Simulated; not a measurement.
Reactions of `OCC1CO1`.

Computed with an electronic-structure code on PBE0-D4/def2-TZVP structures; ΔE is electronic, products minus reactants. CCSD(T)/CBS adds triple-zeta CCSD(T) − MP2 to the extrapolated MP2 energy (def2 sets, frozen cores). This one scheme is used for every species. One conformer a species, not always the lowest.

**Question.** Order these by ΔE at CCSD(T)/CBS, lowest first. (An estimate is asked.)
A. `OCC1CO1` + H–F → `FCC1CO1` + H₂O
B. `OCC1CO1` + `N=CS` → `N=CSCO` + `C1CO1`
C. `OCC1CO1` + HCl → `ClC1CO1` + CH₃OH
D. `OCC1CO1` + H₂ → `C1CO1` + CH₃OH
E. `OCC1CO1` + `N=CF` → `OC/N=C\F` + `C1CO1`

**Answer.** D (-27.2 kJ/mol), A (+6.0 kJ/mol), B (+14.9 kJ/mol), E (+27.1 kJ/mol), C (+44.1 kJ/mol).

Largest T1 diagnostic: 0.014, for `N=CS`.

Wall times of runs on species here: PBE0-D4/def2-TZVP vibrational analysis (12 runs), 0.15 s to 4.1 min each. They ran on 2 to 4 threads of various Arm Neoverse and Intel Xeon processors (where recorded). Some shared hosts; development build.
